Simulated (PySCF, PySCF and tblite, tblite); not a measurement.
# C₄H₈FN: a scan of pyramidal angle, part 4 of 4

PySCF and tblite. Atoms count from 0. Earlier steps stand in the parts before.

### 17 Couplings, coordinate held at -27.6: B3LYP/pcJ-1+6-31G*

What the job is given:

```
{"job": {"kind": "j", "xc": "B3LYP", "basis": {"default": "6-31G*", "H": "pcJ-1", "F": "pcJ-1", "N": "pcJ-1"}, "nuclei": ["H", "F", "N"], "every": 2, "pop": false}, "charge": 0, "multiplicity": 1}
F      0.697377    -2.213985    -0.180588
C      0.219316    -1.074257     0.430059
C     -1.035511    -0.564438    -0.288919
C     -0.829275     0.948309    -0.343773
N      0.598861     1.047491    -0.521217
C      1.240804     0.071105     0.329107
H      0.026146    -1.362420     1.468973
H     -1.955665    -0.851791     0.214597
H     -1.033560    -0.975842    -1.297775
H     -1.190418     1.414427     0.591795
H     -1.345204     1.413576    -1.184497
H      0.994926     1.975636    -0.509179
H      2.166285    -0.280925    -0.132946
H      1.473968     0.451461     1.337400
```

The program printed:

```text
coarse grid: 11456 points
cycle   1  E = -311.7838324050  dE =  6.979e-01  |g| = 5.851e-01  |ddm| = 3.046e+00
cycle   2  E = -311.7361879666  dE =  4.764e-02  |g| = 8.219e-01  |ddm| = 1.007e+00
cycle   3  E = -311.8482437785  dE = -1.121e-01  |g| = 6.344e-02  |ddm| = 5.653e-01
cycle   4  E = -311.8487946732  dE = -5.509e-04  |g| = 3.503e-02  |ddm| = 6.936e-02
cycle   5  E = -311.8490641565  dE = -2.695e-04  |g| = 5.581e-03  |ddm| = 3.104e-02
cycle   6  E = -311.8490698694  dE = -5.713e-06  |g| = 2.081e-03  |ddm| = 5.918e-03
final grid: 110408 points
cycle   7  E = -311.8338725627  dE = -6.887e-05  |g| = 8.714e-03  |ddm| = 2.165e-02
cycle   8  E = -311.8338548823  dE =  1.768e-05  |g| = 1.305e-02  |ddm| = 1.655e-02
cycle   9  E = -311.8338887766  dE = -3.389e-05  |g| = 8.470e-04  |ddm| = 9.629e-03
cycle  10  E = -311.8338888857  dE = -1.090e-07  |g| = 3.519e-04  |ddm| = 7.882e-04
cycle  11  E = -311.8338889069  dE = -2.128e-08  |g| = 4.690e-05  |ddm| = 2.622e-04
cycle  12  E = -311.8338889073  dE = -3.532e-10  |g| = 1.978e-05  |ddm| = 4.787e-05
converged SCF energy = -311.8338889073

Indirect spin-spin couplings (Hz)
  i      j    bonds     total        FC       PSO       DSO        SD
  0 F    4 N    3     -0.713    -1.075     0.119     0.072     0.171
  0 F    6 H    2     64.743    61.151     8.281    -0.865    -3.824
  0 F    7 H    3      3.498     3.109     1.649    -1.057    -0.203
  0 F    8 H    3     35.636    35.460     0.341     0.655    -0.820
  0 F    9 H    4     -0.571     0.022     0.851    -1.472     0.028
  0 F   10 H    4     -0.285    -0.071     1.167    -1.283    -0.097
  0 F   11 H    4      0.824     0.955     1.708    -1.791    -0.048
  0 F   12 H    3     30.968    30.703     0.326     0.606    -0.666
  0 F   13 H    3     21.918    22.620     1.004    -1.448    -0.258
  4 N    6 H    3     -2.319    -2.345    -0.134     0.152     0.009
  4 N    7 H    3     -6.286    -6.347    -0.135     0.193     0.003
  4 N    8 H    3     -0.085    -0.129     0.025    -0.002     0.022
  4 N    9 H    2      0.471     0.458    -0.095     0.084     0.024
  4 N   10 H    2     -4.068    -4.068    -0.054     0.049     0.005
  4 N   11 H    1    -79.494   -76.015    -2.791    -0.396    -0.293
  4 N   12 H    2     -4.603    -4.645    -0.015     0.031     0.026
  4 N   13 H    2      0.524     0.536    -0.110     0.081     0.018
  6 H    7 H    3      8.987     8.863    -0.336     0.460         -
  6 H    8 H    3      5.729     6.560     1.561    -2.393         -
  6 H    9 H    4     -0.202    -0.166    -0.095     0.059         -
  6 H   10 H    4     -1.246    -0.648     1.322    -1.920         -
  6 H   11 H    4      0.669     1.031     1.705    -2.067         -
  6 H   12 H    3      1.359     1.990     1.177    -1.808         -
  6 H   13 H    3      9.085     8.864    -0.588     0.809         -
  7 H    8 H    2    -13.263   -12.854     1.714    -2.123         -
  7 H    9 H    3      5.819     5.770    -0.115     0.164         -
  7 H   10 H    3      0.006     0.424     0.765    -1.182         -
  7 H   11 H    4      1.419     1.835     1.942    -2.359         -
  7 H   12 H    4     -1.180    -0.541     1.470    -2.109         -
  7 H   13 H    4     -0.788    -0.368     0.874    -1.294         -
  8 H    9 H    3     11.473    12.363     1.694    -2.584         -
  8 H   10 H    3      8.611     8.576    -0.185     0.221         -
  8 H   11 H    4     -0.805    -0.571     1.914    -2.148         -
  8 H   12 H    4      0.166     0.440     0.557    -0.831         -
  8 H   13 H    4     -1.083    -0.464     1.479    -2.098         -
  9 H   10 H    2     -8.481    -7.978     1.636    -2.138         -
  9 H   11 H    3      2.336     2.467     0.797    -0.927         -
  9 H   12 H    4     -0.992    -0.436     1.497    -2.053         -
  9 H   13 H    4      0.557     0.508    -0.296     0.346         -
 10 H   11 H    3      0.385     0.500     0.975    -1.089         -
 10 H   12 H    4     -0.549    -0.125     1.459    -1.883         -
 10 H   13 H    4     -1.331    -0.804     1.482    -2.009         -
 11 H   12 H    3     -0.593    -0.428     1.191    -1.356         -
 11 H   13 H    3      4.359     4.398     0.510    -0.548         -
 12 H   13 H    2    -10.895   -10.427     1.510    -1.977         -
```

Wall time 12 s (1 thread of AMD EPYC 9B45, shared host); peak memory 0.87 GiB.

In short: HOMO -5.96 eV, LUMO 1.05 eV; dipole 2.49 D.

### 18 Couplings, coordinate held at 28.5: B3LYP/pcJ-1+6-31G*

What the job is given:

```
{"job": {"kind": "j", "xc": "B3LYP", "basis": {"default": "6-31G*", "H": "pcJ-1", "F": "pcJ-1", "N": "pcJ-1"}, "nuclei": ["H", "F", "N"], "every": 2, "pop": false}, "charge": 0, "multiplicity": 1}
F      0.839323    -1.963538    -0.567200
C      0.273094    -1.085723     0.340896
C     -1.044770    -0.528571    -0.214198
C     -0.809721     1.000481    -0.289466
N      0.620292     1.176801    -0.328587
C      1.185095     0.152589     0.510417
H      0.155017    -1.658111     1.265273
H     -1.893049    -0.784024     0.416100
H     -1.207976    -0.945168    -1.208183
H     -1.186276     1.475035     0.623838
H     -1.293824     1.460611    -1.148899
H      1.040149     1.302484    -1.236049
H      2.217759    -0.072804     0.250016
H      1.138656     0.486062     1.552966
```

The program printed:

```text
coarse grid: 11456 points
cycle   1  E = -311.7838218553  dE =  6.802e-01  |g| = 5.842e-01  |ddm| = 3.030e+00
cycle   2  E = -311.7367113304  dE =  4.711e-02  |g| = 8.219e-01  |ddm| = 1.009e+00
cycle   3  E = -311.8475528962  dE = -1.108e-01  |g| = 6.956e-02  |ddm| = 5.662e-01
cycle   4  E = -311.8482895582  dE = -7.367e-04  |g| = 3.533e-02  |ddm| = 7.669e-02
cycle   5  E = -311.8485658900  dE = -2.763e-04  |g| = 6.105e-03  |ddm| = 3.217e-02
cycle   6  E = -311.8485731607  dE = -7.271e-06  |g| = 1.675e-03  |ddm| = 6.507e-03
final grid: 110408 points
cycle   7  E = -311.8339666298  dE = -7.192e-05  |g| = 8.740e-03  |ddm| = 2.271e-02
cycle   8  E = -311.8339504061  dE =  1.622e-05  |g| = 1.289e-02  |ddm| = 1.633e-02
cycle   9  E = -311.8339826890  dE = -3.228e-05  |g| = 8.743e-04  |ddm| = 9.350e-03
cycle  10  E = -311.8339828076  dE = -1.186e-07  |g| = 3.583e-04  |ddm| = 8.339e-04
cycle  11  E = -311.8339828300  dE = -2.238e-08  |g| = 4.975e-05  |ddm| = 2.626e-04
cycle  12  E = -311.8339828304  dE = -4.220e-10  |g| = 2.079e-05  |ddm| = 5.307e-05
converged SCF energy = -311.8339828304

Indirect spin-spin couplings (Hz)
  i      j    bonds     total        FC       PSO       DSO        SD
  0 F    4 N    3      0.617     0.132     0.215     0.057     0.213
  0 F    6 H    2     64.152    60.464     8.301    -0.870    -3.743
  0 F    7 H    3     15.311    15.668     1.348    -1.404    -0.301
  0 F    8 H    3     40.745    40.633     0.255     0.738    -0.880
  0 F    9 H    4      1.394     1.804     1.182    -1.557    -0.035
  0 F   10 H    4     -0.640    -0.496     1.116    -1.064    -0.195
  0 F   11 H    4     -0.692    -0.363     0.169    -0.231    -0.266
  0 F   12 H    3     23.018    22.140     0.935     0.471    -0.527
  0 F   13 H    3     32.478    33.982     0.477    -1.731    -0.250
  4 N    6 H    3     -1.875    -1.997    -0.071     0.178     0.015
  4 N    7 H    3     -1.745    -1.870    -0.072     0.181     0.016
  4 N    8 H    3      0.143     0.055     0.010     0.074     0.004
  4 N    9 H    2     -4.619    -4.640    -0.050     0.028     0.042
  4 N   10 H    2     -0.130    -0.084    -0.104     0.067    -0.009
  4 N   11 H    1    -83.168   -79.648    -2.785    -0.415    -0.320
  4 N   12 H    2     -0.039    -0.006    -0.090     0.059    -0.002
  4 N   13 H    2     -5.887    -5.906    -0.056     0.029     0.046
  6 H    7 H    3      8.245     8.107    -0.389     0.528         -
  6 H    8 H    3      1.862     2.569     1.297    -2.004         -
  6 H    9 H    4     -0.552    -0.328     0.364    -0.589         -
  6 H   10 H    4     -1.085    -0.467     1.377    -1.995         -
  6 H   11 H    4     -0.715    -0.144     1.787    -2.358         -
  6 H   12 H    3     -0.169     0.290     0.852    -1.310         -
  6 H   13 H    3      5.106     4.933    -0.411     0.584         -
  7 H    8 H    2    -14.649   -14.268     1.731    -2.112         -
  7 H    9 H    3      8.042     7.912    -0.259     0.389         -
  7 H   10 H    3      0.560     1.055     0.910    -1.405         -
  7 H   11 H    4     -0.955    -0.420     1.773    -2.308         -
  7 H   12 H    4     -1.333    -0.695     1.438    -2.076         -
  7 H   13 H    4     -0.555    -0.300     0.437    -0.693         -
  8 H    9 H    3     10.228    11.074     1.581    -2.427         -
  8 H   10 H    3      9.799     9.707    -0.247     0.339         -
  8 H   11 H    4     -0.356    -0.225     0.156    -0.287         -
  8 H   12 H    4      1.061     1.515     1.047    -1.501         -
  8 H   13 H    4     -0.689    -0.067     1.455    -2.078         -
  9 H   10 H    2    -12.915   -12.369     1.654    -2.199         -
  9 H   11 H    3     11.713    12.130     2.929    -3.346         -
  9 H   12 H    4     -1.169    -0.612     1.456    -2.013         -
 10 H   11 H    3      7.655     7.608     0.147    -0.100         -
 10 H   12 H    4      1.258     1.712     1.536    -1.991         -
 10 H   13 H    4     -1.019    -0.462     1.469    -2.025         -
 11 H   12 H    3      8.128     8.068     0.038     0.022         -
 11 H   13 H    3     11.857    12.269     2.895    -3.308         -
 12 H   13 H    2    -14.585   -14.058     1.546    -2.073         -
```

Run time: 12 s. Hardware: 1 thread of AMD EPYC 9B45, shared host; peak memory 0.87 GiB.

In short: HOMO -5.97 eV, LUMO 1.16 eV; dipole 1.07 D.

### 19 The scan in numbers

What the job is given:

```
{"job": {"smiles": "FC1CCNC1", "charge": 0, "mult": 1, "motion": "pyramidal angle", "what": "nitrogen in a ring", "atoms": [4], "drives": [{"terms": [["t", [11, 3, 5, 4], 0.3333333333333333], ["t", [3, 5, 11, 4], 0.3333333333333333], ["t", [5, 11, 3, 4], 0.3333333333333333]], "values": [-1.3, -1, -0.7, -0.35, 0, 0.35, 0.7, 1, 1.3], "scaled": true}], "study": "scan", "seed": 428, "jobs": [{"kind": "nmr", "xc": "PBE0", "basis": "pcSseg-1", "every": 1}, {"kind": "j", "xc": "B3LYP", "basis": {"default": "6-31G*", "H": "pcJ-1", "F": "pcJ-1", "N": "pcJ-1"}, "nuclei": ["H", "F", "N"], "every": 2}], "xc": "PBE0", "basis": "pcSseg-1", "kind": "scan"}, "charge": 0, "multiplicity": 1}
F      0.862750    -1.926071    -0.590847
C      0.279020    -1.072697     0.329897
C     -1.036089    -0.513813    -0.227002
C     -0.802308     1.012591    -0.266599
N      0.636584     1.208530    -0.334121
C      1.172362     0.169830     0.527784
H      0.160855    -1.664466     1.241727
H     -1.891257    -0.784085     0.387436
H     -1.187961    -0.910539    -1.231122
H     -1.154361     1.466628     0.664717
H     -1.302141     1.498621    -1.102611
H      0.954654     1.049125    -1.286588
H      2.215562    -0.043434     0.300791
H      1.091652     0.509309     1.564369
```

The program printed:

```text
coordinate    xTB      DFT (kcal/mol)
   -44.60    5.987    4.487
   -37.10    2.347    1.367
   -27.60    2.581    1.715
   -14.40    5.205    3.849
    -0.20    7.371    5.913
    14.60    6.007    5.342
    28.50    1.917    2.062
    38.20    0.000    0.000
    45.50    2.311    1.663
```

Shieldings (ppm) of atoms that vary much, hydrogens weighed ten times:

```
coordinate (°)  DFT energy (kcal/mol)     N4     F0    H11    H13     H9
         -44.6                   4.49  208.3  365.9  30.80  28.90  29.29
         -37.1                   1.37  210.9  365.9  31.22  28.74  29.12
         -27.6                   1.72  221.1  369.2  31.50  28.40  28.85
         -14.4                   3.85  239.8  382.8  31.96  28.01  28.42
          -0.2                   5.91  242.3  359.9  31.25  28.25  28.48
          14.6                   5.34  240.0  362.0  30.55  28.49  28.63
          28.5                   2.06  225.4  364.5  30.32  28.84  28.93
          38.2                   0.00  210.8  365.6  30.54  29.09  29.19
          45.5                   1.66  201.7  365.5  30.84  29.22  29.36
```

Couplings (Hz) that vary most:

```
coordinate (°)  N4–H11  H11–H13  H9–H11  F0–H7  F0–H13  H11–H12
         -44.6   -54.7      9.2     6.9    6.4    28.4      0.1
         -27.6   -79.5      4.4     2.3    3.5    21.9     -0.6
          -0.2  -105.8     -1.8    -1.5   14.5    29.9      3.4
          28.5   -83.2     11.9    11.7   15.3    32.5      8.1
          45.5   -53.8     14.8    14.6   15.5    32.5      5.4
```

### 20 Outcome

What follows sums up all 4 parts.

```
                   quantity                        value
energy range along the scan  DFT 5.91, xTB 7.37 kcal/mol
             range of σ(N4)           201.7 to 242.3 ppm
```

**Reading.** The coupling N4–H11 swings from -105.8 to -53.8 Hz along the coordinate. The DFT energy changes by 5.91 kcal/mol over the points computed, against kT of 0.59 kcal/mol at 298 K.
